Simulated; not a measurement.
CH2BCl: structure from calculated spectroscopic constants

These gas-phase data were calculated for one isomer of CH2BCl at PBE0-D3(BJ)/pcseg-1 (harmonic, unscaled wavenumbers; equilibrium rotational constants with average atomic masses):

```
rotational constants            : 60.61, 6.306, 5.711 GHz
all wavenumbers above 1500 cm⁻¹ : 3218, 2882, 1525
```

Candidates:

(1) `[BH2-]=[C+]Cl`, a singlet
(2) `B=CCl`, a singlet
(3) `C=BCl`, a singlet

Task: Which structure fits?

Result: Candidate (2). The band at 2882 cm⁻¹ lies where the B–H stretch is expected; (3) has no mode between 2350 and 2900 cm⁻¹. The band at 3218 cm⁻¹ lies where the C–H stretch is expected; (1) has no mode between 2750 and 3290 cm⁻¹.

The same quantities for all candidates:

|  | rotational constants (GHz) | wavenumbers above 1500 cm⁻¹ | E above the lowest, PBE0-D3(BJ)/pcseg-1 (kcal/mol) |
| --- | --- | --- | --- |
| (1) | 222.3, 5.233, 5.113 | 2685, 2603, 1598 | 62.6 |
| (2) | 60.61, 6.306, 5.711 | 3218, 2882, 1525 | 39.9 |
| (3) | 292.8, 4.766, 4.689 | 3267, 3183, 1681 | 0.0 |

Each candidate is one conformer. Programs: an electronic-structure code.

Cost: 6 timed runs behind this (inputs of 5 atoms) took 5.7 to 22 s of wall time each (median 11 s), on one thread of Arm Neoverse V2. Launch command: `dft run input.yaml --threads 1 --pin off --max-ram 2610MiB --events-out events.jsonl --progress --plain --runs-dir runs`. The hosts were shared, so the times are rough. The program was a development build.
